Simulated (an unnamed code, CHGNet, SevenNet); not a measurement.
Formation enthalpy of CdCl₂ (R-3m, No. 166) at several levels of theory

No measured value is used here.

```csv
level (code),value (eV/atom)
CHGNet 0.3.0 (CHGNet),-1.497
SevenNet-0 (SevenNet),-1.182
SevenNet-l3i5 (SevenNet),-1.133
LDA (unnamed code),___
PBE (unnamed code),-1.143
PBEsol (unnamed code),-1.153
PBE-D3(BJ) (unnamed code),-1.211
PBE-D4 (unnamed code),___
```

Question: Some entries are withheld; supply them.

Answer: 
- LDA (unnamed code), value (eV/atom): -1.265
- PBE-D4 (unnamed code), value (eV/atom): -1.227

CHGNet 0.3.0, SevenNet-0, SevenNet-l3i5: a reference is a gas molecule, outside the model's training data. CHGNet 0.3.0: the cell moved over 20 % in volume from its start. CHGNet 0.3.0: the energies of CHGNet 0.3.0 hold corrections fitted to measured formation enthalpies. Each level is taken at its own relaxed cell. The unnamed code's density-functional and Hartree–Fock values are scalar-relativistic unless marked +SOC, with PAW data made under PBE.

Machine-learned potentials (CHGNet 0.3.0, SevenNet-0, SevenNet-l3i5) are trained on DFT data, which may include these solids.
